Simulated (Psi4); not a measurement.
# [OF2]+ (SMILES F[O+]F) at USCAN/def2-TZVP (sweep point 6), part 2 of 2

Psi4 1.11. Earlier steps stand in the parts before.

## Step 3: Singlet [OF2]2+

calc.in reads:

```
memory 1600 mb

molecule {
  2 1
  F      0.920200    -0.309010     0.473410
  O      0.000640     0.505210     0.055670
  F     -0.920840    -0.196190    -0.529090
  units angstrom
  symmetry c1
}

set {
  reference            rks
  puream               true
  scf_type             pk
  dft_radial_points    99
  dft_spherical_points 590
}

e, wfn = energy('scan/def2-TZVP', return_wfn=True)
print_variables()
```

On the command line:

```sh
psi4 calc.in calc.out -n 1
```

calc.out:

```text
Psi4 1.11 release

   => Loading Basis Set <=

    Name: DEF2-TZVP
    Role: ORBITAL
    Keyword: BASIS

         ---------------------------------------------------------
                                   SCF
                              RKS Reference
                        1 Threads,   1525 MiB Core
         ---------------------------------------------------------

  ==> Geometry <==

    Molecular point group: c1
    Full point group: Cs

    Geometry (in Angstrom), charge = 2, multiplicity = 1:

       Center              X                  Y                   Z               Mass
    ------------   -----------------  -----------------  -----------------  -----------------
         F            1.035939202997    -0.282198024353     0.000000000000    18.998403162730
         O            0.028963170185     0.535757218275     0.000000000000    15.994914619570
         F           -1.060323538368    -0.168860461443    -0.000000000000    18.998403162730

  Running in c1 symmetry.

  Rotational constants: A =      2.57651  B =      0.40267  C =      0.34825 [cm^-1]
  Rotational constants: A =  77241.68809  B =  12071.77115  C =  10440.12839 [MHz]
  Nuclear repulsion =   79.155290775448890

  Charge       = 2
  Multiplicity = 1
  Electrons    = 24
  Nalpha       = 12
  Nbeta        = 12

  ==> Algorithm <==

  SCF Algorithm Type is PK.
  DIIS enabled.
  MOM disabled.
  Fractional occupation disabled.
  Guess Type is SAD.
  Energy threshold   = 1.00e-06
  Density threshold  = 1.00e-06
  Integral threshold = 1.00e-12

  ==> Primary Basis <==

  Basis Set: DEF2-TZVP
    Blend: DEF2-TZVP
    Number of shells: 33
    Number of basis functions: 93
    Number of Cartesian functions: 108
    Spherical Harmonics?: true
    Max angular momentum: 3

  ==> DFT Potential <==

   => LibXC <=

    Version 7.1.2

   => Composite Functional: SCAN <=

    Deriv               =              1
    GGA                 =           TRUE
    Meta                =           TRUE

    Exchange Hybrid     =          FALSE
    MP2 Hybrid          =          FALSE

   => Exchange Functionals <=

    1.0000   XC_MGGA_X_SCAN

   => Correlation Functionals <=

    1.0000   XC_MGGA_C_SCAN

   => LibXC Density Thresholds  <==

    XC_MGGA_C_SCAN:  1.00E-15
    XC_MGGA_X_SCAN:  1.00E-15

   => Molecular Quadrature <=

    Radial Scheme          =       TREUTLER
    Pruning Scheme         =           NONE
    Nuclear Scheme         =       TREUTLER

    Blocking Scheme        =         OCTREE
    BS radius alpha        =              1
    Pruning alpha          =              1
    Radial Points          =             99
    Spherical Points       =            590
    Total Points           =         168525
    Total Blocks           =           1303
    Max Points             =            256
    Max Functions          =             91
    Weights Tolerance      =       1.00E-15

  ==> Integral Setup <==

  Using in-core PK algorithm.
   Calculation information:
      Number of atoms:                   3
      Number of AO shells:              33
      Number of primitives:             60
      Number of atomic orbitals:       108
      Number of basis functions:        93

      Integral cutoff                 1.00e-12
      Number of threads:                 1

  Performing in-core PK
  Using 19110012 doubles for integral storage.
  We computed 147239 shell quartets total.
  Whereas there are 157641 unique shell quartets.

  ==> DiskJK: Disk-Based J/K Matrices <==

    J tasked:                  Yes
    K tasked:                   No
    wK tasked:                  No
    Memory [MiB]:              570
    Schwarz Cutoff:          1E-12

  Cached 50.0% of DFT collocation blocks in 0.475 [GiB].

  Minimum eigenvalue in the overlap matrix is 4.5627218646E-03.
  Reciprocal condition number of the overlap matrix is 9.6071591441E-04.
    Using symmetric orthogonalization.

  ==> Pre-Iterations <==

  SCF Guess: Superposition of Atomic Densities via on-the-fly atomic UHF (no occupation information).

   -------------------------
    Irrep   Nso     Nmo
   -------------------------
     A         93      93
   -------------------------
    Total      93      93
   -------------------------

  ==> Iterations <==

                        Total Energy        Delta E     RMS |[F,P]|

   @RKS iter SAD:  -274.62951471029521   -2.74630e+02   0.00000e+00
   @RKS iter   1:  -273.08832985340638    1.54118e+00   8.33236e-03 DIIS/ADIIS
   @RKS iter   2:  -271.83903960099371    1.24929e+00   2.28139e-02 DIIS/ADIIS
   @RKS iter   3:  -273.28951797878329   -1.45048e+00   3.97059e-03 DIIS/ADIIS
   @RKS iter   4:  -273.31960499301300   -3.00870e-02   1.48677e-03 DIIS/ADIIS
   @RKS iter   5:  -273.32549466439485   -5.88967e-03   2.06606e-04 DIIS/ADIIS
   @RKS iter   6:  -273.32416561728485    1.32905e-03   6.78120e-04 DIIS/ADIIS
   @RKS iter   7:  -273.32562232804446   -1.45671e-03   2.08740e-05 DIIS
   @RKS iter   8:  -273.32562358849236   -1.26045e-06   9.89374e-07 DIIS
   @RKS iter   9:  -273.32562359086967   -2.37731e-09   2.38419e-07 DIIS
  Energy and wave function converged.

  ==> Post-Iterations <==

   Electrons on quadrature grid:
      Ntotal   =   24.0000000217 ; deviation = 2.171e-08

    Orbital Energies [Eh]
    ---------------------

    Doubly Occupied:

       1A    -25.463898     2A    -25.463895     3A    -20.144982
       4A     -2.221267     5A     -2.051956     6A     -1.712058
       7A     -1.441548     8A     -1.374276     9A     -1.369405
      10A     -1.230486    11A     -1.201145    12A     -1.200525

    Virtual:

      13A     -1.108766    14A     -0.894000    15A     -0.844515
      16A     -0.269610    17A     -0.189483    18A     -0.178965
      19A     -0.160135    20A     -0.024845    21A     -0.004048
      22A      0.011239    23A      0.016641    24A      0.045073
      25A      0.148203    26A      0.235858    27A      0.363086
      28A      0.527743    29A      0.535414    30A      0.545552
      31A      1.009374    32A      1.018641    33A      1.161747
      34A      1.190288    35A      1.253217    36A      1.301332
      37A      1.431314    38A      1.476158    39A      1.611823
      40A      1.712847    41A      1.728096    42A      1.799177
      43A      1.884682    44A      1.971224    45A      2.109728
      46A      2.200453    47A      2.399800    48A      2.428938
      49A      2.461800    50A      2.608470    51A      2.819194
      52A      2.931369    53A      3.645475    54A      3.682407
      55A      4.194064    56A      4.247971    57A      4.332929
      58A      4.364538    59A      4.402540    60A      4.854309
      61A      5.077824    62A      5.388254    63A      5.470240
      64A      5.537248    65A      5.860184    66A      6.055294
      67A      6.132895    68A      6.135264    69A      6.135992
      70A      6.136985    71A      6.152733    72A      6.252161
      73A      6.293629    74A      6.324506    75A      6.661375
      76A      6.705889    77A      6.840881    78A      6.876422
      79A      7.460298    80A      7.465923    81A      7.477731
      82A      7.480289    83A      7.694119    84A      7.737388
      85A      7.983729    86A      7.994933    87A      8.009929
      88A      8.142648    89A      9.061035    90A      9.173870
      91A     42.198953    92A     56.123343    93A     56.129701

    Final Occupation by Irrep:
              A
    DOCC [    12 ]
    NA   [    12 ]
    NB   [    12 ]

  @RKS Final Energy:  -273.32562359086967

   => Energetics <=

    Nuclear Repulsion Energy =             79.1552907754488899
    One-Electron Energy =                -516.9662132752473553
    Two-Electron Energy =                 192.7318663917959043
    DFT Exchange-Correlation Energy =     -28.2465674828671069
    Empirical Dispersion Energy =           0.0000000000000000
    VV10 Nonlocal Energy =                  0.0000000000000000
    Total Energy =                       -273.3256235908696681

Computation Completed

Properties will be evaluated at   0.000000,   0.000000,   0.000000 [a0]

Properties computed using the SCF density matrix

 Multipole Moments:

 ------------------------------------------------------------------------------------
     Multipole            Electronic (a.u.)      Nuclear  (a.u.)        Total (a.u.)
 ------------------------------------------------------------------------------------

 L = 1.  Multiply by 2.5417464519 to convert [e a0] to [Debye]
 Dipole X            :         -0.0107348            0.0231422            0.0124074
 Dipole Y            :         -0.1984306            0.4280823            0.2296517
 Dipole Z            :          0.0000000            0.0000000            0.0000000
 Magnitude           :                                                    0.2299866

 ------------------------------------------------------------------------------------

	total time  =         14 seconds =       0.23 minutes

  Variable Map:
  ----------------------------------------------------------------------------
  "CURRENT ENERGY"              =>    -273.325623590870
  "CURRENT REFERENCE ENERGY"    =>    -273.325623590870
  "DD SOLVATION ENERGY"         =>       0.000000000000
  "DFT FUNCTIONAL TOTAL ENERGY" =>    -273.325623590870
  "DFT TOTAL ENERGY"            =>    -273.325623590870
  "DFT VV10 ENERGY"             =>       0.000000000000
  "DFT XC ENERGY"               =>     -28.246567482867
  "GRID ELECTRONS ALPHA"        =>      12.000000010856
  "GRID ELECTRONS BETA"         =>      12.000000010856
  "GRID ELECTRONS TOTAL"        =>      24.000000021713
  "NUCLEAR REPULSION ENERGY"    =>      79.155290775449
  "ONE-ELECTRON ENERGY"         =>    -516.966213275247
  "PCM POLARIZATION ENERGY"     =>       0.000000000000
  "PE ENERGY"                   =>       0.000000000000
  "SCF ITERATION ENERGY"        =>    -273.325623590870
  "SCF ITERATIONS"              =>       9.000000000000
  "SCF TOTAL ENERGY"            =>    -273.325623590870
  "TWO-ELECTRON ENERGY"         =>     192.731866391796
  "XC GRID RADIAL POINTS"       =>      99.000000000000
  "XC GRID SPHERICAL POINTS"    =>     590.000000000000
  "XC GRID TOTAL POINTS"        =>  168525.000000000000

  Array Variable Map:
  ----------------------------------------------------------------------------
  "CURRENT DIPOLE"              =>       0.012407395515 ... 0.000000000000 1 by 3
  "SCF DIPOLE"                  =>       0.012407395515 ... 0.000000000000 1 by 3
  "SCF TOTAL ENERGIES"          =>    -274.629514710295 ... -273.325623590870 1 by 10

    Psi4 run time: 0:00:14.45
```

It took 16 s on 1 thread of Intel Xeon at 2.70GHz, shared host; peak memory 0.84 GiB.

## Step 4: Summary of results

What follows sums up all 2 parts.

Level: USCAN/def2-TZVP (sweep point 6).

| quantity | value |
| --- | --- |
| doublet [OF2]+: total energy | -274.24242 Eh |
| doublet [OF2]+: HOMO energy (highest over α and β) | -19.71 eV |
| doublet [OF2]+: LUMO energy (lowest over α and β) | -17.05 eV |
| doublet [OF2]+: ⟨S²⟩ | 0.753 |
| singlet [OF2]2+: total energy | -273.32562 Eh |
| singlet [OF2]2+: HOMO energy | -32.67 eV |
| singlet [OF2]2+: LUMO energy | -30.17 eV |
| singlet [OF2]2+: HOMO–LUMO gap | 2.50 eV |
| vertical ionisation energy (to the singlet dication) | 24.947 eV |

Removing an electron at fixed nuclei costs 24.95 eV (2407 kJ/mol). Only the singlet of the ionised species was computed; a triplet could lie lower.
